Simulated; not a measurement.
HAlB, doublet: stretch scan

Starting geometry (PBE0/def2-TZVP stationary point for this spin, not checked as a minimum):

```xyz
3

B     0.0000   -0.1388    1.5159
Al    0.0000    0.0968   -0.5473
H     0.0000   -1.1027   -1.6081
```

From there Al2, H3 move together along the line of the two atoms named below, all else staying in place; atoms are numbered as listed. Energies are in kJ/mol, counted from the starting geometry at the same level.

Basis 6-31G. Correlated methods freeze the noble-gas cores. R marks a restricted (for open shells ROHF) determinant. Active spaces: valence = (7e, 9o) chosen from the atoms' valence shells.

Coupled cluster chose its determinant by trial CCSD, here up to 0.29 eV above the lowest Hartree–Fock solution of its kind, and MP2 stands on that determinant too. Runs in a small pair space aren't shown, since their orbitals change along the scan. The reference follows the lowest state, whose symmetry changes from A'' to A' between 2.333 and 2.541.

Full CI is exact within this basis and frozen core; it isn't the basis-set limit.

| distance B1-Al2 (Å) | full CI | unpaired electrons (full CI) | error RMP2 | error RCCSD | error RCCSD(T) | error RCCSDTQ | error CASSCF (valence space) | error NEVPT2 (valence space) |
| --- | --- | --- | --- | --- | --- | --- | --- | --- |
| 1.701 | 156.5 | 1.57 | -8.8 | 0.8 | -0.5 | 0.0 | 1.4 | 0.2 |
| 1.843 | 60.4 | 1.61 | -5.1 | 2.5* | -0.2* | 0.0 | 0.8 | 0.1 |
| 2.077 | 0.0 | 1.55 | 0.0 | 0.0 | 0.0 | 0.0 | 0.0 | 0.0 |
| 2.333 | -0.3 | 1.46 | 7.9 | 0.2 | 1.2 | 0.0 | -0.1 | 0.2 |
| 2.541 | 13.4 | 1.25 | -8.7 | -5.3 | -0.1 | -0.1 | 2.1 | 1.4 |
| 2.864 | 38.2 | 1.22 | -10.0 | -8.1 | -0.4 | -0.1 | 1.2 | 2.3 |
| 3.252 | 62.1 | 1.19 | -19.4 | -12.7 | -2.2 | -0.1 | -1.9 | 3.3 |
| 3.853 | 76.4 | 1.14 | -26.2 | -16.5 | -4.2 | -0.1 | -8.2 | 2.8 |
| 4.635 | 80.9 | 1.13 | -27.2 | -17.4 | -4.7 | -0.1 | -10.9 | 1.9 |
| 5.560 | 83.1 | 1.13 | -27.3 | -17.6 | -4.7 | -0.1 | -11.7 | 1.5 |
| 7.039 | 84.3 | 1.13 | -27.4 | -17.7 | -4.8 | -0.1 | -12.0 | 1.3 |

An asterisk marks runs whose energy the program itself flagged as in doubt.

Unpaired electrons are Σ n²(2−n)² over natural occupations. Errors are those of relative energies. In total energy the starting point itself misses full CI by: RMP2 123.6, RCCSD 20.2, RCCSD(T) 5.7, RCCSDTQ 0.1, CASSCF (valence space) 56.4, NEVPT2 (valence space) 17.2 kJ/mol.

Spread of the error over the points with a reference, to 7.039 Å (largest less smallest): RCCSDTQ 0.1, NEVPT2 (valence space) 3.3, RCCSD(T) 6.0, CASSCF (valence space) 14.1, RCCSD 20.2, RMP2 35.2 kJ/mol.

Going outwards, the relative energy of RCCSD first misses by more than 4.2 kJ/mol (1 kcal/mol) at 2.541 Å.

Going outwards, the relative energy of RCCSD(T) first misses by more than 4.2 kJ/mol (1 kcal/mol) at 3.853 Å.

Going outwards, the relative energy of CASSCF (valence space) first misses by more than 4.2 kJ/mol (1 kcal/mol) at 3.853 Å.

Time and hardware: 252 timed runs behind this (inputs of 3 atoms) took 0.39 s to 1.7 min of wall time each (median 3.7 s), on one thread of Arm Neoverse V1. Among them: CCSD(T)/6-31G (22 runs), 1.6 to 7 s each; PBE0/6-31G (11 runs), 1.8 to 4.4 s each; PBE/6-31G (11 runs), 3.3 to 7.5 s each; CCSDT(Q)/6-31G (21 runs), 3.7 to 13 s each; CCSDTQ/6-31G (22 runs), 26 s to 1.7 min each. Launch command: `dft run in.yaml --threads 1 --pin off --events-out ev --progress --plain --max-ram 2393MiB`. This isn't a like-for-like benchmark. The hosts were shared, so the times are rough. The program was a development build.
